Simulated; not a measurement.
in.yaml

```yaml
crystal:
  periodic: [false, false, false]
  atoms:
    - {symbol: Si, position_ang: [0.000000, 0.000000, 0.314949]}
    - {symbol: N, position_ang: [0.000000, 0.000000, -2.117051]}
    - {symbol: H, position_ang: [0.000000, 0.000000, 1.802101]}
basis:
  gaussian: {orbitals: 6-31G}
correlation: {method: fic_mrcisd_q, electrons: outside_noble_gas, active_space: {window: {electrons: 2, orbitals: 2}}}
magnetization: {spin_polarized: true, initial_magnetization: 0}
```

```sh
$ dft run in.yaml --threads 1 --pin off --events-out ev --progress --plain --max-ram 2393MiB
```

(1) How does this run end?

## Answers

(1) Refused. The input was made wrong on purpose (active space on unrestricted orbitals), so the run isn't a sound calculation of what was asked.
```
Error: invalid value for `correlation.active_space`: it starts from restricted Hartree–Fock orbitals; set hamiltonian.xc: hf without magnetization.spin_polarized
```

Timing: the calculation behind this (3 atoms in its input) lasted 0.03 s of wall time on one thread of Arm Neoverse V1. The host was shared, so the time is rough. The program was a development build.
